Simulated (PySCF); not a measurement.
# H3S+ (sulfonium): levels of theory compared

Wanted: a comparison of 6 runs (B2PLYP/SBKJC, B3LYP/SBKJC, PBE/SBKJC, CCSDT(Q)/SBKJC, CCSDT/SBKJC, CCSDTQ/SBKJC) of H3S+ (sulfonium). Input form: a Python script.

The calculation is run with PySCF 2.14.0.

2 further runs of the same task are left out: 2 set aside as unsound or not needed.

## (1) The structure to begin with

H3S+: 4 atoms, total charge +1, spin state singlet. As SMILES, `[SH3+]`. One bond was lengthened or shortened from a relaxed shape.

Bond lengths: S1–H2 1.356 Å, S1–H3 1.355 Å, S1–H4 1.626 Å. Angles: H2–S1–H3 93.7°, H2–S1–H4 93.7°, H3–S1–H4 93.7°.

## (2) A single-point energy at B2PLYP/SBKJC (core potential) (run 1)

Input file job.py:

```python
from pyscf import gto, dft, mp

mol = gto.M(
    atom='S 0.493040 -0.292672 -0.452452; H 1.039440 0.089158 0.727848; H -0.302730 -1.229692 0.118528; H -0.655500 0.857920 -0.413440',
    max_memory=1860,
    spin=0,
    basis='sbkjc',
    charge=1,
    verbose=3,
    ecp={'S': 'sbkjc'},
)

mf = dft.RKS(mol, xc='0.53*HF + 0.47*B88, 0.73*LYP')
mf.grids.level = 5
mf.conv_tol = 1e-10
mf.kernel()
if not mf.converged:
    mf = mf.newton().run(mf.mo_coeff, mf.mo_occ)

pt = mp.MP2(mf).run()
e_final = mf.e_tot + 0.27 * pt.e_corr
print('PT2 part  %.8f' % (0.27 * pt.e_corr))
print('E = %.10f Eh' % e_final)
```

On the command line:

```console
OMP_NUM_THREADS=1 python job.py
```

Log:

```text
converged SCF energy = -11.4362168332986
E(RMP2) = -11.5149906539619  E_corr = -0.0787738206632555
E(SCS-RMP2) = -11.5253455621661  E_corr = -0.0891287288675036
PT2 part  -0.02126893
E = -11.4574857649 Eh
```

Run time: 1 s. Hardware: 1 thread of Intel Xeon 6975P-C (Granite Rapids), shared host; peak memory 0.17 GiB.

## (3) The energy at B3LYP/SBKJC (core potential) (run 2)

Input file input.py:

```python
from pyscf import gto, dft

mol = gto.M(
    atom='''
S      0.931711    -0.553070    -0.855010
H      1.964257     0.168484     1.375433
H     -0.572077    -2.323781     0.223985
H     -1.238715     1.621234    -0.781288
''',
    charge=1,
    verbose=3,
    basis='sbkjc',
    ecp={'S': 'sbkjc'},
    max_memory=1860,
    unit='bohr',
)

calc0 = dft.RKS(mol, xc='b3lyp')
calc0.grids.level = 5
calc0.conv_tol = 1e-10
calc0.kernel()
if not calc0.converged:
    calc0 = calc0.newton().run(calc0.mo_coeff, calc0.mo_occ)

etot = calc0.e_tot
print(f'total energy: {etot:.8f} hartree')
```

On the command line:

```console
OMP_NUM_THREADS=1 python input.py
```

Log:

```text
converged SCF energy = -11.5486091770749
total energy: -11.54860918 hartree
```

It took 1.1 s on 1 thread of Intel Xeon 6975P-C (Granite Rapids), shared host; peak memory 0.16 GiB.

Runs 3 to 5 aren't shown in full; the table further down has their settings and results.

## (4) The energy at CCSDTQ/SBKJC (core potential) (run 6)

Input file calc.py:

```python
from pyscf import gto, cc

mol = gto.M(
    atom='S 0.493040 -0.292672 -0.452452; H 1.039440 0.089158 0.727848; H -0.302730 -1.229692 0.118528; H -0.655500 0.857920 -0.413440',
    charge=1,
    ecp={'S': 'sbkjc'},
    verbose=4,
    max_memory=1860,
    basis='sbkjc',
)

mf = mol.RHF()
mf.conv_tol = 1e-10
mf.kernel()
if not mf.converged:
    mf = mf.newton().run(mf.mo_coeff, mf.mo_occ)

mycc = cc.CCSDTQ(mf)
mycc.kernel()
etot = mycc.e_tot
print('Final energy', etot)
```

On the command line:

```console
OMP_NUM_THREADS=1 python calc.py
```

Log:

```text
PySCF version 2.14.0

[... 54 lines left out ...]
converged SCF energy = -11.277261023748
[... 15 lines left out ...]
WARN: A large `blksize` is being used, which may cause large memory consumption
[... 6 lines left out ...]
Init t2, MP2 energy = -11.339075796465  E_corr(MP2) -0.061814772717
[... 12 lines left out ...]
RCCSDTQ converged
[... 3 lines left out ...]
Final energy -11.362019342637396
```

Wall time 45 s (1 thread of Intel Xeon 6975P-C (Granite Rapids), shared host); peak memory 0.26 GiB.

## (5) All runs side by side

```
run                            level  frozen core orbitals  integration grid  energy (Eh)  HOMO energy (eV)  LUMO energy (eV)  HOMO–LUMO gap (eV)  wall time
  1    B2PLYP/SBKJC (core potential)                     0                 5   -11.457486            -18.89             -6.96               11.93        1 s
  2     B3LYP/SBKJC (core potential)                     –                 5   -11.548609            -17.50             -8.66                8.84      1.1 s
  3       PBE/SBKJC (core potential)                     –                 5   -11.542773            -16.37             -9.39                6.98        1 s
  4  CCSDT(Q)/SBKJC (core potential)                     0                 –   -11.362016            -20.86             -4.54               16.32     0.72 s
  5     CCSDT/SBKJC (core potential)                     0                 –   -11.361984            -20.86             -4.54               16.32     0.66 s
  6    CCSDTQ/SBKJC (core potential)                     0                 –   -11.362019            -20.86             -4.54               16.32       45 s
```

## (6) What came out

```
                                    quantity         value
                         run 6: total energy  -11.36202 Eh
  run 6: HOMO energy (Hartree–Fock orbitals)     -20.86 eV
  run 6: LUMO energy (Hartree–Fock orbitals)      -4.54 eV
run 6: HOMO–LUMO gap (Hartree–Fock orbitals)      16.32 eV
                   run 6: correlation energy     -84.8 mEh
                        run 6: T1 diagnostic         0.011
```

In words: Over runs 1, 2, 3 the HOMO–LUMO gap runs from 6.98 eV (PBE/SBKJC) to 11.93 eV (B2PLYP/SBKJC). A double hybrid's value is that of its SCF part. Totals of different functionals can't be ranked against each other. All runs together took 50 s, the longest 45 s.
